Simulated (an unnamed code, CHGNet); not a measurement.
For 1T (CdI2-type) ZrTe2, the machine-learned potential CHGNet 0.3.0 (trained on PBE and PBE+U data) gives:

```
Quantity              Value
------------------  -------
lattice constant a  3.980 Å
c axis length       8.208 Å
```

Q: What does HSE06 (unnamed code, PAW) give for the same quantities?

A: 
- lattice constant a: 3.986 Å (rises by 0.2 %)
- lattice parameter c: 7.064 Å (falls by 14 %)

Changes are worked out from the printed values.

Unless a cell is named, each level is at its own relaxed cell (CHGNet 0.3.0 37.53, HSE06 32.41 Å³/atom).

Caveats: the cell comes from a level without a dispersion term, which matters for the spacing of layers (HSE06, and CHGNet 0.3.0 through its PBE and PBE+U training data); the cell has another shape than the first-principles one, perhaps another minimum in the same group (CHGNet 0.3.0); the relaxation could not lower the start's symmetry, so the cell can be a saddle point above a distorted one (CHGNet 0.3.0, HSE06). The unnamed code's density-functional and Hartree–Fock values are scalar-relativistic unless marked +SOC, with PAW data made under PBE.
